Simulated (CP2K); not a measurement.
**MP2/def2-SVP run of C3H5F (allyl fluoride)**

Aim: the vertical ionisation energy of C3H5F (allyl fluoride) at MP2/def2-SVP, from 2 runs. 

Program for the calculation: CP2K 2026.2.

1 further run of the same task is left out (set aside as unsound or not needed).

## 1. Starting point

C3H5F: 9 atoms, total charge 0, spin state singlet. SMILES: `C=CCF`. The coordinates come from a PBE0-D4/def2-TZVP relaxation. This is one conformer, not always the lowest.

Bond lengths: C1–C2 1.324 Å, C2–C3 1.486 Å, C3–F4 1.387 Å, C1–H5 1.084 Å, C1–H6 1.086 Å, C2–H7 1.087 Å, C3–H8 1.096 Å, C3–H9 1.094 Å. Some angles: C1–C2–C3 123.6°, C2–C3–F4 110.3°, C1–C2–H7 120.6°, C3–C2–H7 115.9°, C2–C1–H5 121.7°, C2–C1–H6 121.3°, C2–C3–H8 111.1°, C2–C3–H9 111.2°, F4–C3–H8 106.9°, F4–C3–H9 108.2°.

## 2. The energy at MP2/def2-SVP

mol.inp reads:

```
&FORCE_EVAL
  METHOD QUICKSTEP
  &DFT
    BASIS_SET_FILE_NAME ./def2_svp.basis
    POTENTIAL_FILE_NAME POTENTIAL
    &QS
      METHOD GAPW
      EPS_DEFAULT 1.0E-10
    &END
    ! real-space grids
    &MGRID
      CUTOFF 280
      REL_CUTOFF 50
      NGRIDS 4
    &END
    ! isolated system
    &POISSON
      PERIODIC NONE
      POISSON_SOLVER MULTIPOLE
    &END
    &SCF
      SCF_GUESS ATOMIC
      EPS_SCF 1.0E-07
      MAX_SCF 100
      ADDED_MOS 3
      &DIAGONALIZATION
        ALGORITHM STANDARD
      &END
      &MIXING
        METHOD DIRECT_P_MIXING
        ALPHA 0.4
      &END
    &END
    ! exchange and correlation
    &XC
      &XC_FUNCTIONAL NONE
      &END
      ! exact exchange
      &HF
        FRACTION 1
        &SCREENING
          EPS_SCHWARZ 1.0E-10
        &END
        &MEMORY
          MAX_MEMORY 1050
        &END
      &END
      &WF_CORRELATION
        &MP2
          METHOD DIRECT_CANONICAL
        &END
        MEMORY 900
      &END
    &END
    &PRINT
      &MOMENTS
        PERIODIC F
        REFERENCE COM
        MAX_MOMENT 1
      &END
      &MO ON
        ENERGIES T
        OCCUPATION_NUMBERS T
        NDIGITS 6
        &EACH
          QS_SCF 0
        &END
        ADD_LAST NUMERIC
      &END
      &LOWDIN ON
      &END
      &HIRSHFELD OFF
      &END
    &END
  &END
  &SUBSYS
    &CELL
      ABC 9.8 11 9.8
      PERIODIC NONE
    &END
    &COORD
      C     -0.578000     1.122500    -0.608000
      C      0.352500     0.215400    -0.353400
      C      0.200500    -0.852800     0.668500
      F      0.430500    -2.098200     0.102300
      H     -0.422500     1.909200    -1.336700
      H     -1.531700     1.114000    -0.089100
      H      1.299800     0.230700    -0.886500
      H      0.929800    -0.730800     1.477200
      H     -0.806800    -0.852300     1.094700
    &END
    &TOPOLOGY
      &CENTER_COORDINATES
      &END
    &END
    &KIND C
      BASIS_SET def2-SVP
      POTENTIAL ALL
      LEBEDEV_GRID 194
      RADIAL_GRID 100
    &END
    &KIND F
      BASIS_SET def2-SVP
      POTENTIAL ALL
      LEBEDEV_GRID 194
      RADIAL_GRID 100
    &END
    &KIND H
      BASIS_SET def2-SVP
      POTENTIAL ALL
      LEBEDEV_GRID 194
      RADIAL_GRID 100
    &END
  &END
&END
&GLOBAL
  PROJECT mol
  RUN_TYPE ENERGY
  PRINT_LEVEL MEDIUM
&END
```

Started as:

```bash
$ OMP_NUM_THREADS=1 cp2k.psmp -i mol.inp > mol.out 2>&1
```

Output:

```text
CP2K| version string:                                       CP2K version 2026.2
[...]
 GLOBAL| Method name                                                        CP2K
[...]
 GLOBAL| Run type                                                         ENERGY
[...]
 DFT| Spin restricted Kohn-Sham (RKS) calculation                            RKS
 DFT| Multiplicity                                                             1
[...]
 DFT| Charge                                                                   0
[...]
 QS| Method:                                                                GAPW
[...]
 QS| Density cutoff [a.u.]:                                                140.0
[...]
 QS| Relative density cutoff [a.u.]:                                        25.0
[...]
                             - Atoms:                                          9
[...]
                             - Spherical basis functions:                     81
[...]
 Number of electrons:                                                         32
[...]
     1 P_Mix/Diag. 0.40E+00    5.4     0.43654713      -216.9051676418 -2.17E+02
[...]
    16 DIIS/Diag.  0.18E-06    1.0     0.00000008      -215.7546063092 -5.68E-13
  *** SCF run converged in    16 steps ***
[...]
  Overlap energy of the core charge distribution:               0.00001032630111
  Self energy of the core charge distribution:               -198.95399933629878
  Core Hamiltonian energy:                                    -24.17498195229248
  Hartree energy:                                              58.38568928018726
  Exchange-correlation energy:                                  0.00000000000000
  Hartree-Fock Exchange energy:                               -27.37658413251066
[...]
                     Mulliken Population Analysis
 #  Atom  Element  Kind  Atomic population                           Net charge
       1     C        1          6.067302                             -0.067302
       2     C        1          6.204209                             -0.204209
       3     C        1          5.561154                              0.438846
       4     F        2          9.403961                             -0.403961
       5     H        3          0.935572                              0.064428
       6     H        3          0.946071                              0.053929
       7     H        3          0.938502                              0.061498
       8     H        3          0.967670                              0.032330
       9     H        3          0.975559                              0.024441
 # Total charge                             32.000000                 -0.000000
[...]
  Dipole moment [Debye]
    X= -0.3336106E+00 Y=  0.2011673E+01 Z=  0.7582079E+00  Total=      2.1755465
[...]
 ENERGY| Total FORCE_EVAL ( QS ) energy [hartree]           -216.353933828871902
[...]
```

Wall time 28 s (1 thread of Intel Xeon at 2.70GHz, shared host); peak memory 0.59 GiB.

## 3. The doublet cation

job.inp reads:

```
&FORCE_EVAL
    METHOD QUICKSTEP
    &DFT
        BASIS_SET_FILE_NAME ./def2_svp.basis
        POTENTIAL_FILE_NAME POTENTIAL
        CHARGE 1
        MULTIPLICITY 2
        LSD T
        &QS
            METHOD GAPW
            EPS_DEFAULT 1.0E-10
        &END QS
        # real-space grids
        &MGRID
            CUTOFF 280
            REL_CUTOFF 50
            NGRIDS 4
        &END MGRID
        &POISSON
            PERIODIC NONE
            POISSON_SOLVER MULTIPOLE
        &END POISSON
        # SCF settings
        &SCF
            SCF_GUESS ATOMIC
            EPS_SCF 1.0E-06
            MAX_SCF 50
            &OT ON
                MINIMIZER DIIS
                PRECONDITIONER FULL_ALL
            &END OT
            &OUTER_SCF
                EPS_SCF 1.0E-06
                MAX_SCF 10
            &END OUTER_SCF
        &END SCF
        # functional
        &XC
            &XC_FUNCTIONAL NONE
            &END XC_FUNCTIONAL
            # exact exchange
            &HF
                FRACTION 1
                &SCREENING
                    EPS_SCHWARZ 1.0E-10
                    SCREEN_ON_INITIAL_P F
                &END SCREENING
                &INTERACTION_POTENTIAL
                    POTENTIAL_TYPE COULOMB
                &END INTERACTION_POTENTIAL
                &MEMORY
                    MAX_MEMORY 1050
                &END MEMORY
            &END HF
            # correlation from orbitals
            &WF_CORRELATION
                &MP2
                    METHOD DIRECT_CANONICAL
                &END MP2
                MEMORY 900
            &END WF_CORRELATION
        &END XC
        &PRINT
            &MOMENTS
                PERIODIC F
                REFERENCE COM
                MAX_MOMENT 1
            &END MOMENTS
            &MO_CUBES
                NLUMO 3
                NHOMO -1
                WRITE_CUBE F
            &END MO_CUBES
            &LOWDIN ON
            &END LOWDIN
            &HIRSHFELD OFF
            &END HIRSHFELD
        &END PRINT
    &END DFT
    &SUBSYS
        # vacuum box
        &CELL
            ABC [angstrom] 9.8 11 9.8
            PERIODIC NONE
        &END CELL
        &COORD
            C     -0.578000     1.122500    -0.608000
            C      0.352500     0.215400    -0.353400
            C      0.200500    -0.852800     0.668500
            F      0.430500    -2.098200     0.102300
            H     -0.422500     1.909200    -1.336700
            H     -1.531700     1.114000    -0.089100
            H      1.299800     0.230700    -0.886500
            H      0.929800    -0.730800     1.477200
            H     -0.806800    -0.852300     1.094700
        &END COORD
        &TOPOLOGY
            &CENTER_COORDINATES
            &END CENTER_COORDINATES
        &END TOPOLOGY
        &KIND C
            BASIS_SET def2-SVP
            POTENTIAL ALL
            LEBEDEV_GRID 194
            RADIAL_GRID 100
        &END KIND
        &KIND F
            BASIS_SET def2-SVP
            POTENTIAL ALL
            LEBEDEV_GRID 194
            RADIAL_GRID 100
        &END KIND
        &KIND H
            BASIS_SET def2-SVP
            POTENTIAL ALL
            LEBEDEV_GRID 194
            RADIAL_GRID 100
        &END KIND
    &END SUBSYS
&END FORCE_EVAL

&GLOBAL
    PROJECT_NAME job
    RUN_TYPE ENERGY
    PRINT_LEVEL MEDIUM
&END GLOBAL
```

Started as:

```bash
$ OMP_NUM_THREADS=1 cp2k.psmp job.inp > job.out
```

Output (excerpt; [...] marks lines left out):

```text
CP2K| version string:                                       CP2K version 2026.2
[...]
 GLOBAL| Method name                                                        CP2K
[...]
 GLOBAL| Run type                                                         ENERGY
[...]
 DFT| Spin unrestricted (spin-polarized) Kohn-Sham calculation               UKS
 DFT| Multiplicity                                                             2
[...]
 DFT| Charge                                                                   1
[...]
 QS| Method:                                                                GAPW
[...]
 QS| Density cutoff [a.u.]:                                                140.0
[...]
 QS| Relative density cutoff [a.u.]:                                        25.0
[...]
                             - Atoms:                                          9
[...]
                             - Spherical basis functions:                     81
[...]
 Number of electrons:                                                         16
[...]
     1 OT DIIS     0.15E+00    3.8     0.20383157      -200.1124494868 -2.00E+02
[...]
     5 OT DIIS     0.15E+00    1.7     0.00000091      -215.4168605743 -4.89E-09
  *** SCF run converged in     5 steps ***
[...]
  Overlap energy of the core charge distribution:               0.00001032630111
  Self energy of the core charge distribution:               -198.95399933629878
  Core Hamiltonian energy:                                    -24.41518374061459
  Hartree energy:                                              58.71723406598031
  Exchange-correlation energy:                                  0.00000000000000
  Hartree-Fock Exchange energy:                               -27.13895001632553
[...]
                     Mulliken Population Analysis
 #  Atom  Element  Kind  Atomic population (alpha,beta) Net charge  Spin moment
       1     C        1         3.219446     2.620888     0.159667     0.598558
       2     C        1         3.263814     2.707996     0.028189     0.555818
       3     C        1         2.767317     2.851244     0.381439    -0.083928
       4     F        2         4.679310     4.664599    -0.343909     0.014711
[...]
  Dipole moment [Debye]
    X= -0.1277454E+01 Y=  0.6863602E+01 Z= -0.7165320E+00  Total=      7.0181436
[...]
 HOMO - LUMO gap [eV] :   12.116519
[...]
 ENERGY| Total FORCE_EVAL ( QS ) energy [hartree]           -215.964451855569763
[...]
```

Run time: 2 min. Hardware: 1 thread of Intel Xeon at 2.70GHz, shared host; peak memory 0.62 GiB.

## 4. Summary of results

Level: MP2/def2-SVP.

```
                                                                  quantity          value
                                               singlet C3H5F: total energy  -216.35393 Eh
    singlet C3H5F: dipole moment (of the density that the program reports)         2.18 D
                        singlet C3H5F: HOMO energy (Hartree–Fock orbitals)      -10.55 eV
                        singlet C3H5F: LUMO energy (Hartree–Fock orbitals)        4.11 eV
                      singlet C3H5F: HOMO–LUMO gap (Hartree–Fock orbitals)       14.66 eV
                                         singlet C3H5F: correlation energy     -599.3 mEh
                                              doublet cation: total energy  -215.96445 Eh
doublet cation: HOMO energy (Hartree–Fock orbitals) (highest over α and β)      -19.63 eV
 doublet cation: LUMO energy (Hartree–Fock orbitals) (lowest over α and β)       -7.93 eV
                                        doublet cation: correlation energy     -547.6 mEh
                         doublet cation: ⟨S²⟩ of the reference determinant          0.755
                        vertical ionisation energy (to the doublet cation)      10.598 eV
```

In words: Removing an electron at fixed nuclei costs 10.60 eV (244 kcal/mol).
